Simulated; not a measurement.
SrZrN₂ (R-3m, No. 166; cell taken from a computed entry), treated with r²SCAN+SOC (PAW).

Settings: plane-wave cutoff 560 eV, 12×12×12 k mesh, Fermi–Dirac smearing 0.01 eV, PAW data made under PBE.

Cell (relaxed with PBEsol):

SrZrN₂ is taken in the trigonal space group R-3m, hexagonal axes (No. 166), Pearson symbol hR4. Lattice parameters: a = b = 3.347 Å, c = 17.612 Å, α = β = 90.00°, γ = 120.00°. Sr on 3a has 6 N at 2.610 Å (octahedral). Zr on 3b is surrounded by 6 N at 2.264 Å (octahedral). N on 6c is coordinated by 3 Zr at 2.264 Å and 3 Sr at 2.610 Å (octahedral). (Neighbours: up to the widest gap in distance over summed covalent radii, below 1.35, at either atom; cation-cation and far metal-metal contacts left out.)
(The calculation used a cell of 4 atoms; values per cell refer to that cell.)

Problem. Estimate the band gap, smallest direct gap on the k points sampled and Γ–Γ gap that the calculation returns.

Solution. 
- band gap = 0.58 eV (indirect)
- smallest direct gap on the k points sampled = 1.06 eV
- Γ–Γ gap = 2.85 eV

Note: cell and atoms aren't relaxed at this level (largest force component 0.04 eV/Å, pressure 4.0 GPa).

Static lattice: no zero-point or thermal effects.

It cost roughly 6 core-minutes of CPU time.
